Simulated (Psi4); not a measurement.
# ClF (chlorine monofluoride) at CCSD/cc-pVTZ, part 2 of 2

Psi4 1.11.

## Step 3: The distorted shape at the same level

File input.json:

```json
{
 "schema_name": "qcschema_input",
 "schema_version": 1,
 "molecule": {
  "schema_name": "qcschema_molecule",
  "schema_version": 2,
  "symbols": ["F", "Cl"],
  "geometry": [0.0, 0.0, -0.85914509, 0.0, 0.0, 3.11986224],
  "molecular_charge": 0,
  "molecular_multiplicity": 1,
  "fix_symmetry": "c1",
  "fix_com": true,
  "fix_orientation": true
 },
 "driver": "energy",
 "model": {
  "method": "ccsd",
  "basis": "cc-pVTZ"
 },
 "keywords": {
  "puream": true,
  "e_convergence": 1e-09,
  "d_convergence": 1e-08,
  "scf_type": "pk",
  "num_frozen_docc": 6
 }
}
```

On the command line:

```bash
$ psi4 --qcschema input.json -n 1 --memory 2200MB
```

stdout:

```text
Psi4 1.11 release

   => Loading Basis Set <=

    Name: CC-PVTZ
    Role: ORBITAL
    Keyword: BASIS

         ---------------------------------------------------------
                                   SCF
                              RHF Reference
                        1 Threads,   2098 MiB Core
         ---------------------------------------------------------

  ==> Geometry <==

    Molecular point group: c1
    Full point group: C_inf_v

    Geometry (in Bohr), charge = 0, multiplicity = 1:

       Center              X                  Y                   Z               Mass
    ------------   -----------------  -----------------  -----------------  -----------------
         F            0.000000000000     0.000000000000    -0.859145090000    18.998403162730
         CL           0.000000000000     0.000000000000     3.119862240000    34.968852682000

  Running in c1 symmetry.

  Rotational constants: A = ************  B =      0.16987  C =      0.16987 [cm^-1]
  Rotational constants: A = ************  B =   5092.47057  C =   5092.47057 [MHz]
  Nuclear repulsion =   38.451801494922101

  Charge       = 0
  Multiplicity = 1
  Electrons    = 26
  Nalpha       = 13
  Nbeta        = 13

  ==> Algorithm <==

  SCF Algorithm Type is PK.
  DIIS enabled.
  MOM disabled.
  Fractional occupation disabled.
  Guess Type is SAD.
  Energy threshold   = 1.00e-09
  Density threshold  = 1.00e-08
  Integral threshold = 1.00e-12

  ==> Primary Basis <==

  Basis Set: CC-PVTZ
    Blend: CC-PVTZ
    Number of shells: 22
    Number of basis functions: 64
    Number of Cartesian functions: 74
    Spherical Harmonics?: true
    Max angular momentum: 3

  ==> Integral Setup <==

  Using in-core PK algorithm.
   Calculation information:
      Number of atoms:                   2
      Number of AO shells:              22
      Number of primitives:             86
      Number of atomic orbitals:        74
      Number of basis functions:        64

      Integral cutoff                 1.00e-12
      Number of threads:                 1

  Performing in-core PK
  Using 4328480 doubles for integral storage.
  We computed 32103 shell quartets total.
  Whereas there are 32131 unique shell quartets.

  ==> DiskJK: Disk-Based J/K Matrices <==

    J tasked:                  Yes
    K tasked:                  Yes
    wK tasked:                  No
    Memory [MiB]:             1573
    Schwarz Cutoff:          1E-12

  Minimum eigenvalue in the overlap matrix is 1.6311896066E-02.
  Reciprocal condition number of the overlap matrix is 5.8227415784E-03.
    Using symmetric orthogonalization.

  ==> Pre-Iterations <==

  SCF Guess: Superposition of Atomic Densities via on-the-fly atomic UHF (no occupation information).

   -------------------------
    Irrep   Nso     Nmo
   -------------------------
     A         64      64
   -------------------------
    Total      64      64
   -------------------------

  ==> Iterations <==

                        Total Energy        Delta E     RMS |[F,P]|

   @RHF iter SAD:  -558.07115828020437   -5.58071e+02   0.00000e+00
   @RHF iter   1:  -558.76674815692058   -6.95590e-01   5.10213e-03 DIIS/ADIIS
   @RHF iter   2:  -558.77393005031024   -7.18189e-03   5.84795e-03 DIIS/ADIIS
   @RHF iter   3:  -558.81698937045007   -4.30593e-02   4.87633e-04 DIIS/ADIIS
   @RHF iter   4:  -558.81775070481035   -7.61334e-04   2.13353e-04 DIIS/ADIIS
   @RHF iter   5:  -558.81788887203800   -1.38167e-04   8.45232e-05 DIIS
   @RHF iter   6:  -558.81791700789779   -2.81359e-05   3.36870e-05 DIIS
   @RHF iter   7:  -558.81792100036023   -3.99246e-06   5.25313e-06 DIIS
   @RHF iter   8:  -558.81792108479010   -8.44299e-08   5.75015e-07 DIIS
   @RHF iter   9:  -558.81792108558454   -7.94444e-10   1.13527e-07 DIIS
   @RHF iter  10:  -558.81792108562092   -3.63798e-11   2.46049e-08 DIIS
   @RHF iter  11:  -558.81792108562229   -1.36424e-12   2.64418e-09 DIIS
  Energy and wave function converged.

  ==> Post-Iterations <==

    Orbital Energies [Eh]
    ---------------------

    Doubly Occupied:

       1A   -104.972022     2A    -26.342582     3A    -10.686597
       4A     -8.153217     5A     -8.149589     6A     -8.149589
       7A     -1.540854     8A     -1.123228     9A     -0.661426
      10A     -0.661426    11A     -0.574676    12A     -0.534809
      13A     -0.534809

    Virtual:

      14A     -0.090103    15A      0.444693    16A      0.461068
      17A      0.461068    18A      0.571609    19A      0.590458
      20A      0.590458    21A      0.603583    22A      0.603583
      23A      0.721083    24A      1.010955    25A      1.010955
      26A      1.027557    27A      1.610843    28A      2.046050
      29A      2.052032    30A      2.052032    31A      2.158687
      32A      2.158687    33A      2.217292    34A      2.217492
      35A      2.217492    36A      2.262786    37A      2.262786
      38A      2.338765    39A      2.338765    40A      2.346612
      41A      2.346612    42A      2.478291    43A      2.484771
      44A      2.484771    45A      2.554493    46A      2.554493
      47A      3.229193    48A      4.514753    49A      5.088688
      50A      5.088688    51A      5.164579    52A      7.367681
      53A      7.367681    54A      7.375431    55A      7.375431
      56A      7.394334    57A      7.405175    58A      7.405175
      59A      8.845516    60A      8.845516    61A      8.860788
      62A      8.860788    63A      8.973059    64A     10.451621

    Final Occupation by Irrep:
              A
    DOCC [    13 ]
    NA   [    13 ]
    NB   [    13 ]

  @RHF Final Energy:  -558.81792108562229

   => Energetics <=

    Nuclear Repulsion Energy =             38.4518014949221012
    One-Electron Energy =                -850.3697930976235284
    Two-Electron Energy =                 253.1000705170790752
    Total Energy =                       -558.8179210856224017

Computation Completed

Properties will be evaluated at   0.000000,   0.000000,   0.000000 [a0]

Properties computed using the SCF density matrix

 Multipole Moments:

 ------------------------------------------------------------------------------------
     Multipole            Electronic (a.u.)      Nuclear  (a.u.)        Total (a.u.)
 ------------------------------------------------------------------------------------

 L = 1.  Multiply by 2.5417464519 to convert [e a0] to [Debye]
 Dipole X            :          0.0000000            0.0000000            0.0000000
 Dipole Y            :         -0.0000000            0.0000000           -0.0000000
 Dipole Z            :        -44.3695377           45.3053523            0.9358146
 Magnitude           :                                                    0.9358146

 ------------------------------------------------------------------------------------

	total time  =          5 seconds =       0.08 minutes
 MINTS: Wrapper to libmints.

   Calculation information:
      Number of threads:                 1
      Number of atoms:                   2
      Number of AO shells:              22
      Number of SO shells:              22
      Number of primitives:             86
      Number of atomic orbitals:        74
      Number of basis functions:        64

      Number of irreps:                  1
      Integral cutoff                 1.00e-12
      Number of functions per irrep: [  64 ]

 OEINTS: Overlap, kinetic, potential, dipole, and quadrupole integrals
         stored in file 35.

      Computing two-electron integrals...done
      Computed 435844 non-zero two-electron integrals.
        Stored in file 33.

	Wfn Parameters:
	--------------------
	Wavefunction         = CCSD
	Number of irreps     = 1
	Number of MOs        = 64
	Number of active MOs = 58
	AO-Basis             = NONE
	Semicanonical        = false
	Reference            = RHF
	Print Level          = 1

	IRREP	# MOs	# FZDC	# DOCC	# SOCC	# VIRT	# FZVR
	-----	-----	------	------	------	------	------
	 A	   64	    6	    7	    0	    51	    0
	Transforming integrals...
	IWL integrals will be deleted.
	(OO|OO)...
	Presorting SO-basis two-electron integrals.
	Sorting File: SO Ints (nn|nn) nbuckets = 1
	Constructing frozen core operators
	Starting first half-transformation.
	Sorting half-transformed integrals.
	First half integral transformation complete.
	Starting second half-transformation.
	Two-electron integral transformation complete.
	(OO|OV)...
	Starting second half-transformation.
	Two-electron integral transformation complete.
	(OO|VV)...
	Starting second half-transformation.
	Two-electron integral transformation complete.
	(OV|OO)...
	Starting first half-transformation.
	Sorting half-transformed integrals.
	First half integral transformation complete.
	Starting second half-transformation.
	Two-electron integral transformation complete.
	(OV|OV)...
	Starting second half-transformation.
	Two-electron integral transformation complete.
	(OV|VV)...
	Starting second half-transformation.
	Two-electron integral transformation complete.
	(VV|OO)...
	Starting first half-transformation.
	Sorting half-transformed integrals.
	First half integral transformation complete.
	Starting second half-transformation.
	Two-electron integral transformation complete.
	(VV|OV)...
	Starting second half-transformation.
	Two-electron integral transformation complete.
	(VV|VV)...
	Starting second half-transformation.
	Two-electron integral transformation complete.
	Frozen core energy     =   -546.36105400010990

	Size of irrep 0 of <ab|cd> integrals:      6.765 (MW) /     54.122 (MB)
	Total:                                     6.765 (MW) /     54.122 (MB)

	Size of irrep 0 of <ia|bc> integrals:      0.929 (MW) /      7.428 (MB)
	Total:                                     0.929 (MW) /      7.428 (MB)

	Size of irrep 0 of tijab amplitudes:       0.127 (MW) /      1.020 (MB)
	Total:                                     0.127 (MW) /      1.020 (MB)

	Nuclear Rep. energy          =     38.45180149492210
	SCF energy                   =   -558.81792108562229
	One-electron energy          =    -90.55487767808566
	Two-electron energy          =     39.64620909765196
	Reference energy             =   -558.81792108562149

	total time  =          5 seconds =       0.08 minutes
            **************************
            *                        *
            *        CCENERGY        *
            *                        *
            **************************

    Nuclear Rep. energy (wfn)     =   38.451801494922101
    SCF energy          (wfn)     = -558.817921085622288
    Reference energy    (file100) = -558.817921085621492

    Input parameters:
    -----------------
    Wave function   =     CCSD
    Reference wfn   =     RHF
    Brueckner       =     No
    Memory (Mbytes) =     2200.0
    Maxiter         =     50
    R_Convergence   =     1.0e-07
    E_Convergence   =     1.0e-09
    Restart         =     Yes
    DIIS            =     Yes
    AO Basis        =     NONE
    ABCD            =     NEW
    Cache Level     =     2
    Cache Type      =     LOW
    Print Level     =     1
    Num. of threads =     1
    # Amps to Print =     10
    Print MP2 Amps? =     No
    Analyze T2 Amps =     No
    Print Pair Ener =     No
    Local CC        =     No
    SCS-MP2         =     False
    SCSN-MP2        =     False
    SCS-CCSD        =     False

MP2 correlation energy -0.4741369857727047
                Solving CC Amplitude Equations
                ------------------------------
  Iter             Energy              RMS        T1Diag      D1Diag    New D1Diag    D2Diag
  ----     ---------------------    ---------   ----------  ----------  ----------   --------
     0        -0.474136985772705    0.000e+00    0.000000    0.000000    0.000000    0.232684
     1        -0.468479298071646    8.638e-02    0.017401    0.059910    0.059910    0.236997
     2        -0.483699903039298    5.383e-02    0.015021    0.051309    0.051309    0.266860
     3        -0.492587494970442    2.240e-02    0.019710    0.068994    0.068994    0.293745
     4        -0.491672244819185    6.326e-03    0.020117    0.070513    0.070513    0.298473
     5        -0.492039574539865    3.397e-03    0.020784    0.073337    0.073337    0.302382
     6        -0.492076949123482    9.754e-04    0.020933    0.073957    0.073957    0.302658
     7        -0.492047593276292    4.549e-04    0.020975    0.074151    0.074151    0.302567
     8        -0.492054604465049    2.144e-04    0.020988    0.074195    0.074195    0.302623
     9        -0.492055103350393    1.106e-04    0.020978    0.074154    0.074154    0.302603
    10        -0.492050466152618    4.313e-05    0.020973    0.074129    0.074129    0.302601
    11        -0.492052578132996    1.440e-05    0.020971    0.074124    0.074124    0.302608
    12        -0.492052596878585    4.089e-06    0.020971    0.074125    0.074125    0.302607
    13        -0.492052766162935    1.852e-06    0.020971    0.074124    0.074124    0.302608
    14        -0.492052751185951    8.051e-07    0.020971    0.074124    0.074124    0.302608
    15        -0.492052708347406    1.936e-07    0.020971    0.074124    0.074124    0.302608
    16        -0.492052711807856    8.628e-08    0.020971    0.074124    0.074124    0.302608
    17        -0.492052716093525    2.646e-08    0.020971    0.074124    0.074124    0.302608
    18        -0.492052716896957    8.981e-09    0.020971    0.074124    0.074124    0.302608
    19        -0.492052716787074    3.810e-09    0.020971    0.074124    0.074124    0.302608

    Iterations converged.

    Largest TIA Amplitudes:
              4   0        -0.0603890125
              4  12         0.0263421090
              4   9        -0.0248106099
              1   0        -0.0155114210
              4   1         0.0105797154
              4  13        -0.0095115993
              2   6        -0.0093504427
              3   5         0.0093504427
              4  14         0.0085862162
              4  37        -0.0081638901

    Largest TIjAb Amplitudes:
      4   4   0   0        -0.2548138714
      4   4   0   1         0.0420644307
      4   4   1   0         0.0420644307
      5   5   7   7        -0.0398945299
      5   5   8   8        -0.0398945299
      6   6   7   7        -0.0398945299
      6   6   8   8        -0.0398945299
      5   5   0   0        -0.0394249475
      6   6   0   0        -0.0394249475
      5   5   5   5        -0.0383094254

    SCF energy       (wfn)                    = -558.817921085622288
    Reference energy (file100)                = -558.817921085621492

    Opposite-spin MP2 correlation energy      =   -0.360818818758257
    Same-spin MP2 correlation energy          =   -0.113318167014448
    Singles MP2 correlation energy            =   -0.000000000000000
    MP2 correlation energy                    =   -0.474136985772705
      * MP2 total energy                      = -559.292058071394194

    Opposite-spin CCSD correlation energy     =   -0.394447127751875
    Same-spin CCSD correlation energy         =   -0.097605589035199
    Singles CCSD correlation energy           =    0.000000000000000
    CCSD correlation energy                   =   -0.492052716787074
      * CCSD total energy                     = -559.309973802408535

    Psi4 run time: 0:01:28.84
```

The result, in JSON:

```text
{
 "driver": "energy",
 "model": {
  "method": "ccsd",
  "basis": "cc-pVTZ"
 },
 "success": true,
 "return_result": -559.3099738024085,
 "properties": {
  "calcinfo_nbasis": 64,
  "calcinfo_nmo": 64,
  "calcinfo_nalpha": 13,
  "calcinfo_nbeta": 13,
  "calcinfo_natom": 2,
  "nuclear_repulsion_energy": 38.4518014949221,
  "return_energy": -559.3099738024085,
  "scf_one_electron_energy": -850.3697930976235,
  "scf_two_electron_energy": 253.10007051707908,
  "scf_dipole_moment": [2.369342092172507e-16, -4.334137168886685e-15, 0.9358146104622449],
  "scf_total_energy": -558.8179210856223,
  "scf_iterations": 11,
  "mp2_same_spin_correlation_energy": -0.11331816701444769,
  "mp2_opposite_spin_correlation_energy": -0.36081881875825705,
  "mp2_singles_energy": -1.2574200667978122e-28,
  "mp2_doubles_energy": -0.47413698577270474,
  "mp2_correlation_energy": -0.47413698577270474,
  "mp2_total_energy": -559.2920580713942,
  "ccsd_same_spin_correlation_energy": -0.09760558903519911,
  "ccsd_opposite_spin_correlation_energy": -0.39444712775187507,
  "ccsd_singles_energy": 0.0,
  "ccsd_doubles_energy": -0.4920527167870742,
  "ccsd_correlation_energy": -0.49205271678707424,
  "ccsd_total_energy": -559.3099738024085,
  "ccsd_iterations": 19
 }
}
```

Wall time 92 s (1 thread of Intel Xeon at 2.50GHz (Skylake/Cascade Lake), shared host); peak memory 0.42 GiB.

## Step 4: Outcome

What follows sums up all 2 parts.

At CCSD/cc-pVTZ, 6 core orbitals frozen:

| quantity | value |
| --- | --- |
| first shape: total energy | -559.36322 Eh |
| first shape: HOMO energy (Hartree–Fock orbitals) | -13.34 eV |
| first shape: LUMO energy (Hartree–Fock orbitals) | 1.89 eV |
| first shape: HOMO–LUMO gap (Hartree–Fock orbitals) | 15.23 eV |
| first shape: correlation energy (6 core orbitals frozen) | -461.9 mEh |
| first shape: T1 diagnostic | 0.011 |
| distorted shape: total energy | -559.30997 Eh |
| distorted shape: HOMO energy (Hartree–Fock orbitals) | -14.55 eV |
| distorted shape: LUMO energy (Hartree–Fock orbitals) | -2.45 eV |
| distorted shape: HOMO–LUMO gap (Hartree–Fock orbitals) | 12.10 eV |
| distorted shape: correlation energy (6 core orbitals frozen) | -492.1 mEh |
| distorted shape: T1 diagnostic | 0.021 |
| energy change with the F1–Cl2 bond stretched from 1.620 to 2.106 Å | 1.449 eV |

In words: With the F1–Cl2 bond stretched from 1.620 to 2.106 Å the energy rises by 1.45 eV (140 kJ/mol). The first shape isn't relaxed at this level, so the change isn't measured from a minimum. The T1 diagnostic (distorted shape) of 0.021 is above the customary mark for such species, so a single reference may not serve.
